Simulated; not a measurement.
A first, cheap relaxation of C5H8O (`C=CC1(C)CO1`).

```yaml
crystal:
  periodic: [false, false, false]
  atoms:
    - {symbol: C, position_ang: [-1.164900, -1.257400, 1.172700]}
    - {symbol: C, position_ang: [-0.423100, -0.136400, 1.135900]}
    - {symbol: C, position_ang: [0.218600, 0.434000, -0.060600]}
    - {symbol: C, position_ang: [1.564900, -0.259400, -0.529700]}
    - {symbol: C, position_ang: [-0.610000, 1.154400, -1.074600]}
    - {symbol: O, position_ang: [0.328400, 1.873700, -0.234700]}
    - {symbol: H, position_ang: [-1.402200, -1.774200, 0.263200]}
    - {symbol: H, position_ang: [-1.625000, -1.532700, 2.082400]}
    - {symbol: H, position_ang: [-0.235000, 0.411100, 2.114000]}
    - {symbol: H, position_ang: [1.947300, 0.245700, -1.356700]}
    - {symbol: H, position_ang: [1.247800, -1.292900, -0.818500]}
    - {symbol: H, position_ang: [2.258900, -0.307100, 0.288800]}
    - {symbol: H, position_ang: [-0.429600, 1.087600, -2.125700]}
    - {symbol: H, position_ang: [-1.689200, 1.324400, -0.827600]}
basis:
  gaussian: {orbitals: def2-SVP}
hamiltonian: {xc: pbe, dispersion: d4}
relax: {f_tol: 0.03, max_steps: 200}
```

```sh
$ dft run in.yaml --threads 4 --pin off --events-out ev --progress --plain --max-ram 10444MiB
```

Shortened log:

```
Functional definition: PBE
mean field -7345.57412465 eV, -269.9448700720 hartree, gradient 6.4e-5 eV, S^2 0.000000; 0 other end points of the search recorded, 0 dependent functions left out
relax step   1: F+E_penalty+E_count = -7345.85366857 eV  Δ(F+E_penalty+E_count) = +0.000e0 eV  max|allowed force component| = 3.612e0 eV/Å  Δτ_max = 0.0000 Å  (30 SCF iters, accepted)
mean field -7345.87117093 eV, -269.9557863214 hartree, gradient 2.5e-5 eV, S^2 0.000000; 0 other end points of the search recorded, 0 dependent functions left out
relax step   2: F+E_penalty+E_count = -7346.15078744 eV  Δ(F+E_penalty+E_count) = -2.971e-1 eV  max|allowed force component| = 1.241e0 eV/Å  Δτ_max = 0.1903 Å  (30 SCF iters, accepted)
mean field -7345.90830102 eV, -269.9571508269 hartree, gradient 1.1e-5 eV, S^2 0.000000; 0 other end points of the search recorded, 0 dependent functions left out
relax step   3: F+E_penalty+E_count = -7346.18774100 eV  Δ(F+E_penalty+E_count) = -3.695e-2 eV  max|allowed force component| = 1.081e0 eV/Å  Δτ_max = 0.1742 Å  (30 SCF iters, accepted)
mean field -7345.93717042 eV, -269.9582117580 hartree, gradient 8.9e-6 eV, S^2 0.000000; 0 other end points of the search recorded, 0 dependent functions left out
relax step   4: F+E_penalty+E_count = -7346.21795445 eV  Δ(F+E_penalty+E_count) = -3.021e-2 eV  max|allowed force component| = 1.144e0 eV/Å  Δτ_max = 0.0960 Å  (31 SCF iters, accepted)
mean field -7345.97457187 eV, -269.9595862357 hartree, gradient 1.0e-5 eV, S^2 0.000000; 0 other end points of the search recorded, 0 dependent functions left out
relax step   5: F+E_penalty+E_count = -7346.25460546 eV  Δ(F+E_penalty+E_count) = -3.665e-2 eV  max|allowed force component| = 2.062e-1 eV/Å  Δτ_max = 0.0638 Å  (31 SCF iters, accepted)
mean field -7345.97750473 eV, -269.9596940164 hartree, gradient 1.0e-5 eV, S^2 0.000000; 0 other end points of the search recorded, 0 dependent functions left out
relax step   6: F+E_penalty+E_count = -7346.25754003 eV  Δ(F+E_penalty+E_count) = -2.935e-3 eV  max|allowed force component| = 1.348e-1 eV/Å  Δτ_max = 0.0519 Å  (31 SCF iters, accepted)
mean field -7345.98056276 eV, -269.9598063971 hartree, gradient 1.0e-5 eV, S^2 0.000000; 0 other end points of the search recorded, 0 dependent functions left out
relax step   7: F+E_penalty+E_count = -7346.26059806 eV  Δ(F+E_penalty+E_count) = -3.058e-3 eV  max|allowed force component| = 9.163e-2 eV/Å  Δτ_max = 0.0722 Å  (31 SCF iters, accepted)
mean field -7345.98742996 eV, -269.9600587619 hartree, gradient 9.1e-6 eV, S^2 0.000000; 0 other end points of the search recorded, 0 dependent functions left out
relax step   8: F+E_penalty+E_count = -7346.26743668 eV  Δ(F+E_penalty+E_count) = -6.839e-3 eV  max|allowed force component| = 2.094e-1 eV/Å  Δτ_max = 0.1993 Å  (30 SCF iters, accepted)
mean field -7345.99055454 eV, -269.9601735881 hartree, gradient 9.9e-6 eV, S^2 0.000000; 0 other end points of the search recorded, 0 dependent functions left out
relax step   9: F+E_penalty+E_count = -7346.27070124 eV  Δ(F+E_penalty+E_count) = -3.265e-3 eV  max|allowed force component| = 2.401e-1 eV/Å  Δτ_max = 0.0836 Å  (31 SCF iters, accepted)
mean field -7345.99268079 eV, -269.9602517264 hartree, gradient 8.2e-6 eV, S^2 0.000000; 0 other end points of the search recorded, 0 dependent functions left out
relax step  10: F+E_penalty+E_count = -7346.27321557 eV  Δ(F+E_penalty+E_count) = -2.514e-3 eV  max|allowed force component| = 2.648e-1 eV/Å  Δτ_max = 0.1432 Å  (30 SCF iters, accepted)
mean field -7345.99120011 eV, -269.9601973124 hartree, gradient 9.7e-6 eV, S^2 0.000000; 0 other end points of the search recorded, 0 dependent functions left out
relax step  11: F+E_penalty+E_count = -7346.27206438 eV  Δ(F+E_penalty+E_count) = +1.151e-3 eV  max|allowed force component| = 3.429e-1 eV/Å  Δτ_max = 0.1755 Å  (30 SCF iters, rejected (line search))
mean field -7346.00089522 eV, -269.9605536012 hartree, gradient 9.5e-6 eV, S^2 0.000000; 0 other end points of the search recorded, 0 dependent functions left out
relax step  12: F+E_penalty+E_count = -7346.28140300 eV  Δ(F+E_penalty+E_count) = -8.187e-3 eV  max|allowed force component| = 1.005e-1 eV/Å  Δτ_max = 0.0877 Å  (31 SCF iters, accepted)
mean field -7346.00353928 eV, -269.9606507686 hartree, gradient 9.7e-6 eV, S^2 0.000000; 0 other end points of the search recorded, 0 dependent functions left out
relax step  13: F+E_penalty+E_count = -7346.28414967 eV  Δ(F+E_penalty+E_count) = -2.747e-3 eV  max|allowed force component| = 1.154e-1 eV/Å  Δτ_max = 0.0545 Å  (31 SCF iters, accepted)
mean field -7346.00466490 eV, -269.9606921343 hartree, gradient 9.6e-6 eV, S^2 0.000000; 0 other end points of the search recorded, 0 dependent functions left out
relax step  14: F+E_penalty+E_count = -7346.28533129 eV  Δ(F+E_penalty+E_count) = -1.182e-3 eV  max|allowed force component| = 1.068e-1 eV/Å  Δτ_max = 0.0468 Å  (31 SCF iters, accepted)
mean field -7346.00537139 eV, -269.9607180972 hartree, gradient 9.6e-6 eV, S^2 0.000000; 0 other end points of the search recorded, 0 dependent functions left out
relax step  15: F+E_penalty+E_count = -7346.28607170 eV  Δ(F+E_penalty+E_count) = -7.404e-4 eV  max|allowed force component| = 6.459e-2 eV/Å  Δτ_max = 0.0498 Å  (31 SCF iters, accepted)
mean field -7346.00569946 eV, -269.9607301536 hartree, gradient 9.7e-6 eV, S^2 0.000000; 0 other end points of the search recorded, 0 dependent functions left out
relax step  16: F+E_penalty+E_count = -7346.28640531 eV  Δ(F+E_penalty+E_count) = -3.336e-4 eV  max|allowed force component| = 2.341e-2 eV/Å  Δτ_max = 0.0136 Å  (33 SCF iters, accepted)
mean field -7346.00569946 eV, -269.9607301536 hartree, gradient 1.9e-5 eV, S^2 0.000000; 1 other end points of the search recorded, 0 dependent functions left out
Total energy: -7346.28643841 eV, -269.9710471198 hartree
Atom 0 at    -1.419494    -1.024748     1.199720 Å, force    -0.023414    -0.007738    -0.006208 eV/Å
Atom 1 at    -0.298831    -0.286632     1.138797 Å, force     0.003519    -0.006604     0.011633 eV/Å
Atom 2 at     0.257707     0.340843    -0.102278 Å, force     0.008746     0.005194     0.005203 eV/Å
Atom 3 at     1.631675    -0.145003    -0.519124 Å, force    -0.007000     0.000529    -0.003559 eV/Å
Atom 4 at    -0.649951     0.964262    -1.087726 Å, force    -0.002875     0.013063     0.016976 eV/Å
Atom 5 at     0.080491     1.777039    -0.166169 Å, force    -0.002120    -0.017539    -0.014606 eV/Å
Atom 6 at    -2.028206    -1.223383     0.301211 Å, force     0.015296     0.002347     0.020861 eV/Å
Atom 7 at    -1.772595    -1.460959     2.148176 Å, force     0.010574     0.010803    -0.017421 eV/Å
Atom 8 at     0.301117    -0.119493     2.053277 Å, force    -0.007386    -0.001756    -0.012710 eV/Å
Atom 9 at     2.002877     0.434100    -1.386860 Å, force    -0.004701     0.003033     0.000502 eV/Å
Atom 10 at     1.605535    -1.220994    -0.786182 Å, force     0.003744    -0.002857     0.001033 eV/Å
Atom 11 at     2.354748    -0.019717     0.313255 Å, force    -0.002298     0.002455     0.002191 eV/Å
Atom 12 at    -0.333121     1.032040    -2.147100 Å, force    -0.000474    -0.001314     0.001657 eV/Å
Atom 13 at    -1.745053     0.923447    -0.930096 Å, force     0.008390     0.000384    -0.005553 eV/Å
Dipole moment:    -0.019305    -0.347539    -0.112893 e Å
```

It took 18 s on 4 threads of an Intel Xeon Platinum 8375C on a shared host, with 0.18 GiB of host memory at the peak.
